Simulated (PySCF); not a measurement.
These 5 structures share the formula C5H8. Level of theory: PySCF, PBE0-D3(BJ)/def2-SVP geometry optimisation, gas phase. Energies are electronic, without zero-point or thermal terms, for one conformer each. No frequencies were run at this level. Point groups hold within 0.08 Å.

Task: Order them by energy at this level, lowest first, and give relative energies in kJ/mol.
A. `C1CC12CC2` (spiropentane)
B. `CC#CCC` (2-pentyne)
C. `[CH2:1]=[CH:2]/[CH:3]=[CH:4]/[CH3:5]` with C1–C2–C3–C4 180°
D. `[CH2:1]=[CH:2][CH:3]1[CH2:4][CH2:5]1` with C1–C2–C3–C4 -14°
E. `[CH:1]1=[CH:2][CH2:3][CH2:4][CH2:5]1` with C1–C2–C3–C4 -13°, C2–C3–C4–C5 20°, C3–C4–C5–C1 -20°, C2–C1–C5–C4 13°

Result: E (0.0), C (66.1), D (100.4), B (119.6), A (125.7).

As drawn, the lowest has a C=C bond outside aromatic rings, which the highest lacks; the highest has a three-membered ring and a quaternary carbon, which the lowest lacks. Neighbours about 10 kJ/mol apart or less (CC#CCC and C1CC12CC2) can change places with a better method, another conformer or zero-point energy.

```
   SMILES      E (Eh)  E rel (kJ/mol)  dipole (D)  point group      A, B, C (MHz)
 C1=CCCC1  -194.95705             0.0        0.19           Cs   7347, 7254, 3964
C=C/C=C/C  -194.93189            66.1        0.67           Cs  28615, 2155, 2030
 C=CC1CC1  -194.91882           100.4        0.41           C1  11584, 3679, 3325
   CC#CCC  -194.91149           119.6        0.09            –  20555, 2070, 1950
C1CC12CC2  -194.90918           125.7        0.00          D2d  10642, 4190, 4189
```

Cost: 5 timed runs behind this (PBE0-D3(BJ)/def2-SVP geometry optimisation; inputs of 13 atoms) needed 13 to 67 s of wall time each (median 32 s), on one thread of Arm Neoverse V2 (where recorded). Some hosts were shared with other jobs, which can slow a run.
